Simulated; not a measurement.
Program: an electronic-structure code.

input.yaml

```yaml
crystal:
  periodic: [false, false, false]
  atoms:
    - { symbol: Al, position_ang: [0.459583, 0.0, 0.120805] }
    - { symbol: Cl, position_ang: [0.81913, 0.0, 2.196839] }
    - { symbol: H, position_ang: [1.714332, 0.0, -0.837403] }
    - { symbol: H, position_ang: [-1.046045, 0.0, -0.356042] }
basis:
  gaussian: { orbitals: def2-SVP }
hamiltonian:
  xc: pbe0
neb:
  order_check: false
  images: 7
  f_tol: 0.03
  max_iterations: 8
  max_displacement: 0.02
  optimiser: bfgs
  final_atoms:
    - { symbol: Al, position_ang: [-0.4288575, 0.0, -1.02369033] }
    - { symbol: Cl, position_ang: [1.3685222, 0.0, 1.25283301] }
    - { symbol: H, position_ang: [2.50426019, 0.0, 0.64158435] }
    - { symbol: H, position_ang: [-1.49692489, 0.0, 0.25347196] }
  initial_path: idpp
```

Run as:

```bash
$ dft run input.yaml --threads 1 --pin off --max-ram 2048MiB --backend cpu --events-out ev --progress --plain --runs-dir out
```

**Question.** Does this input run?

**Answer.** The input was rejected before any iteration.

```
Error: YAML parse error: error: line 18 column 14: unknown variant `bfgs`, expected one of quadratic_models, fire, lbfgs
  --> <input>:18:14
   |
16 |   max_iterations: 8
17 |   max_displacement: 0.02
18 |   optimiser: bfgs
   |              ^ unknown variant `bfgs`, expected one of quadratic_models, fire, lbfgs
19 |   final_atoms:
20 |     - { symbol: Al, position_ang: [-0.4288575, 0.0, -1.02369033] }
```

The PBE0/def2-SVP path search behind this (4 atoms in its input) lasted 0.02 s of wall time on one thread of Arm Neoverse V1. The host was shared, and the program was a development build.
